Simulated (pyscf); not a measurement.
F–CH•–O–Si(F)(F)–F + hydrogen fluoride (HF) → F–CH(F)–O–Si(F)(F)–F + H atom (H•) (atom transfer; doublet surface; F–H broken, C–F formed). PySCF, gas phase, ωB97X-D3(BJ)/def2-SVP geometries. Energies in kJ/mol from the separated reactants.

```
level                   barrier  reaction energy
----------------------  -------  ---------------
PBE/def2-TZVP                 …            +51.7
r²SCAN/def2-TZVP          161.6            +56.2
B3LYP-D3(BJ)/def2-TZVP    180.4            +65.3
M06-2X/def2-TZVP          204.1            +45.6
ωB97M-D3(BJ)/def2-TZVP    200.4            +49.2
HF/def2-TZVP                  …                …
```

Fill in the missing entries.


- PBE/def2-TZVP, barrier: 150.3
- HF/def2-TZVP, barrier: 295.8
- HF/def2-TZVP, reaction energy: +46.9

The functionals in the table span 53.8 kJ/mol in this barrier, from PBE to M06-2X. This is the saddle that the search found; another between the same sides may lie lower. The angle at the transferred F is 178°.
